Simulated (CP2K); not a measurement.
**CF4 (SMILES FC(F)(F)F) at PBE0/TZV2P-MOLOPT-PBE0-GTH (core potential)**

Aim: the energy change on altering one bond length of CF4 at PBE0/TZV2P-MOLOPT-PBE0-GTH (core potential), from 2 runs. 

Program for the calculation: CP2K 2026.2.

**1. Starting point**

CF4 has 5 atoms, charge 0, and is taken as a singlet. SMILES: `FC(F)(F)F`. The coordinates come from a PBE0-D4/def2-TZVP relaxation.

Bond lengths: F1–C2 1.318 Å, C2–F3 1.318 Å, C2–F4 1.318 Å, C2–F5 1.318 Å. Angles: F1–C2–F3 109.5°, F1–C2–F4 109.5°, F1–C2–F5 109.5°, F3–C2–F4 109.5°, F3–C2–F5 109.5°, F4–C2–F5 109.5°.

**2. The energy at PBE0/TZV2P-MOLOPT-PBE0-GTH (core potential)**

Contents of qs.inp:

```
&GLOBAL
  PROJECT qs
  RUN_TYPE ENERGY
  PRINT_LEVEL MEDIUM
&END GLOBAL

&FORCE_EVAL
  METHOD Quickstep
  &DFT
    BASIS_SET_FILE_NAME BASIS_MOLOPT_UZH
    BASIS_SET_FILE_NAME BASIS_ADMM_UZH
    POTENTIAL_FILE_NAME POTENTIAL_UZH
    &QS
      METHOD GPW
      EPS_DEFAULT 1.0E-10
    &END QS
    &MGRID
      CUTOFF 400
      REL_CUTOFF 50
      NGRIDS 4
    &END MGRID
    # no periodic images
    &POISSON
      PERIODIC NONE
      POISSON_SOLVER MULTIPOLE
    &END POISSON
    &SCF
      SCF_GUESS ATOMIC
      EPS_SCF 1.0E-06
      MAX_SCF 100
      ADDED_MOS 5
      &DIAGONALIZATION
        ALGORITHM STANDARD
      &END DIAGONALIZATION
      &MIXING
        METHOD DIRECT_P_MIXING
        ALPHA 0.4
      &END MIXING
    &END SCF
    &XC
      &XC_FUNCTIONAL
        &PBE
          SCALE_X 0.75
          SCALE_C 1.0
        &END PBE
      &END XC_FUNCTIONAL
      # exact exchange
      &HF
        FRACTION 0.25
        &SCREENING
          EPS_SCHWARZ 1.0E-09
        &END SCREENING
        &MEMORY
          MAX_MEMORY 1050
        &END MEMORY
      &END HF
    &END XC
    &AUXILIARY_DENSITY_MATRIX_METHOD
      ADMM_TYPE ADMMS
      EXCH_CORRECTION_FUNC PBEX
    &END AUXILIARY_DENSITY_MATRIX_METHOD
    # extra output
    &PRINT
      &MOMENTS
        PERIODIC F
        REFERENCE COM
        MAX_MOMENT 1
      &END MOMENTS
      &MO ON
        ENERGIES T
        OCCUPATION_NUMBERS T
        NDIGITS 6
        &EACH
          QS_SCF 0
        &END EACH
        ADD_LAST NUMERIC
      &END MO
      &HIRSHFELD OFF
      &END HIRSHFELD
    &END PRINT
  &END DFT
  &SUBSYS
    &CELL
      ABC 9 9 9
      PERIODIC NONE
    &END CELL
    &COORD
      F     -0.850100     0.025300     0.989500
      C      0.010000    -0.014700    -0.008300
      F      1.157500    -0.501300     0.420100
      F     -0.464000    -0.786000    -0.966200
      F      0.196600     1.203000    -0.476700
    &END COORD
    &TOPOLOGY
      &CENTER_COORDINATES
      &END CENTER_COORDINATES
    &END TOPOLOGY
    &KIND F
      BASIS_SET ORB TZV2P-MOLOPT-PBE0-GTH-q7
      BASIS_SET AUX_FIT admm-tzp-q7
      POTENTIAL GTH-PBE0-q7
    &END KIND
    &KIND C
      BASIS_SET ORB TZV2P-MOLOPT-PBE0-GTH-q4
      BASIS_SET AUX_FIT admm-tzp-q4
      POTENTIAL GTH-PBE0-q4
    &END KIND
  &END SUBSYS
&END FORCE_EVAL
```

Run with:

```bash
$ OMP_NUM_THREADS=1 cp2k.psmp -i qs.inp > qs.out 2>&1
```

Log, shortened:

```text
CP2K| version string:                                       CP2K version 2026.2
[...]
 GLOBAL| Method name                                                        CP2K
[...]
 GLOBAL| Run type                                                         ENERGY
[...]
 DFT| Spin restricted Kohn-Sham (RKS) calculation                            RKS
 DFT| Multiplicity                                                             1
[...]
 DFT| Charge                                                                   0
[...]
 FUNCTIONAL| PBE:
 QS| Method:                                                                 GPW
[...]
 QS| Density cutoff [a.u.]:                                                200.0
[...]
 QS| Relative density cutoff [a.u.]:                                        25.0
[...]
                             - Atoms:                                          5
[...]
                             - Spherical basis functions:                    145
[...]
 Number of electrons:                                                         32
[...]
     1 P_Mix/Diag. 0.40E+00    2.7     1.92572335       -99.5124975986 -9.95E+01
[...]
    14 DIIS/Diag.  0.14E-05    2.1     0.00000038      -102.4911165324 -2.40E-11
  *** SCF run converged in    14 steps ***
[...]
  Overlap energy of the core charge distribution:               0.00000002174072
  Self energy of the core charge distribution:               -275.64828957596973
  Core Hamiltonian energy:                                     76.87784759336917
  Hartree energy:                                             116.57334924185331
  Exchange-correlation energy:                                -15.55582372742576
  Hartree-Fock Exchange energy:                                -4.73820008595059
  Total energy:                                              -102.49111653238289
[...]
                     Mulliken Population Analysis
 #  Atom  Element  Kind  Atomic population                           Net charge
       1     F        1          7.202216                             -0.202216
       2     C        2          3.191155                              0.808845
       3     F        1          7.202124                             -0.202124
       4     F        1          7.202352                             -0.202352
       5     F        1          7.202152                             -0.202152
 # Total charge                             32.000000                  0.000000
[...]
  Dipole moment [Debye]
    X=  0.2818955E-03 Y=  0.1011447E-02 Z=  0.4352104E-03  Total=      0.0011366
 ENERGY| Total FORCE_EVAL ( QS ) energy [hartree]           -102.491116532382890
[...]
```

It took 32 s on 1 thread of Intel Xeon 6975P-C (Granite Rapids), shared host; peak memory 0.92 GiB.

**3. The distorted shape**

Contents of mol.inp:

```
&GLOBAL
   PROJECT_NAME mol
   RUN_TYPE ENERGY
   PRINT_LEVEL MEDIUM
&END
&FORCE_EVAL
   METHOD QUICKSTEP
   &DFT
      BASIS_SET_FILE_NAME BASIS_MOLOPT_UZH
      BASIS_SET_FILE_NAME BASIS_ADMM_UZH
      POTENTIAL_FILE_NAME POTENTIAL_UZH
      ! Quickstep
      &QS
         METHOD GPW
         EPS_DEFAULT 1.0E-10
      &END
      &MGRID
         CUTOFF 400
         REL_CUTOFF 50
         NGRIDS 4
      &END
      ! isolated system
      &POISSON
         PERIODIC NONE
         POISSON_SOLVER MULTIPOLE
      &END
      &SCF
         SCF_GUESS ATOMIC
         EPS_SCF 1.0E-06
         MAX_SCF 150
         ADDED_MOS 5
         &DIAGONALIZATION
            ALGORITHM STANDARD
         &END
         &MIXING
            METHOD DIRECT_P_MIXING
            ALPHA 0.4
         &END
      &END
      &XC
         &XC_FUNCTIONAL
            &PBE
               SCALE_X 0.75
               SCALE_C 1.0
            &END
         &END
         &HF
            FRACTION 0.25
            &SCREENING
               EPS_SCHWARZ 1.0E-09
            &END
            &MEMORY
               MAX_MEMORY 1050
            &END
         &END
      &END
      &AUXILIARY_DENSITY_MATRIX_METHOD
         ADMM_TYPE ADMMS
         EXCH_CORRECTION_FUNC PBEX
      &END
      &PRINT
         &MOMENTS
            PERIODIC F
            REFERENCE COM
            MAX_MOMENT 1
         &END
         &MO ON
            ENERGIES T
            OCCUPATION_NUMBERS T
            NDIGITS 6
            &EACH
               QS_SCF 0
            &END
            ADD_LAST NUMERIC
         &END
         &HIRSHFELD OFF
         &END
      &END
   &END
   ! structure
   &SUBSYS
      ! vacuum box
      &CELL
         ABC 9 9.2 9.2
         PERIODIC NONE
      &END
      &COORD
         F      3.496200     4.532491     5.721530
         C      4.356300     4.492491     4.723730
         F      5.503800     4.005891     5.152130
         F      3.740105     3.489809     3.478470
         F      4.542900     5.710191     4.255330
      &END
      &KIND F
         BASIS_SET ORB TZV2P-MOLOPT-PBE0-GTH-q7
         BASIS_SET AUX_FIT admm-tzp-q7
         POTENTIAL GTH-PBE0-q7
      &END
      &KIND C
         BASIS_SET ORB TZV2P-MOLOPT-PBE0-GTH-q4
         BASIS_SET AUX_FIT admm-tzp-q4
         POTENTIAL GTH-PBE0-q4
      &END
   &END
&END
```

Run with:

```bash
$ OMP_NUM_THREADS=1 cp2k.psmp -i mol.inp -o mol.out
```

Log, shortened:

```text
CP2K| version string:                                       CP2K version 2026.2
[...]
 GLOBAL| Method name                                                        CP2K
[...]
 GLOBAL| Run type                                                         ENERGY
[...]
 DFT| Spin restricted Kohn-Sham (RKS) calculation                            RKS
 DFT| Multiplicity                                                             1
[...]
 DFT| Charge                                                                   0
[...]
 FUNCTIONAL| PBE:
 QS| Method:                                                                 GPW
[...]
 QS| Density cutoff [a.u.]:                                                200.0
[...]
 QS| Relative density cutoff [a.u.]:                                        25.0
[...]
                             - Atoms:                                          5
[...]
                             - Spherical basis functions:                    145
[...]
 Number of electrons:                                                         32
[...]
     1 P_Mix/Diag. 0.40E+00    2.7     3.01190531       -99.0886608175 -9.91E+01
[...]
    15 DIIS/Diag.  0.22E-05    2.0     0.00000055      -102.4341557153 -6.01E-12
  *** SCF run converged in    15 steps ***
[...]
  Overlap energy of the core charge distribution:               0.00000001631200
  Self energy of the core charge distribution:               -275.64828957596973
  Core Hamiltonian energy:                                     76.22662788949822
  Hartree energy:                                             117.09239801856789
  Exchange-correlation energy:                                -15.42194104932206
  Hartree-Fock Exchange energy:                                -4.68295101439536
  Total energy:                                              -102.43415571530905
[...]
  Dipole moment [Debye]
    X=  0.6280882E+00 Y=  0.1021087E+01 Z=  0.1268390E+01  Total=      1.7452587
 ENERGY| Total FORCE_EVAL ( QS ) energy [hartree]           -102.434155715309046
[...]
```

It took 35 s on 1 thread of Intel Xeon 6975P-C (Granite Rapids), shared host; peak memory 0.92 GiB.

**4. Results**

Level: PBE0/TZV2P-MOLOPT-PBE0-GTH (core potential).

| quantity | value |
| --- | --- |
| first shape: total energy | -102.49112 Eh |
| first shape: dipole moment | 0.00 D |
| first shape: HOMO energy | -12.56 eV |
| first shape: LUMO energy | 3.51 eV |
| first shape: HOMO–LUMO gap | 16.07 eV |
| distorted shape: total energy | -102.43416 Eh |
| distorted shape: dipole moment | 1.75 D |
| distorted shape: HOMO energy | -11.46 eV |
| distorted shape: LUMO energy | -1.81 eV |
| distorted shape: HOMO–LUMO gap | 9.65 eV |
| energy change with the C2–F4 bond stretched from 1.318 to 1.713 Å | 1.550 eV |

**Reading.** With the C2–F4 bond stretched from 1.318 to 1.713 Å the energy rises by 1.55 eV (150 kJ/mol).
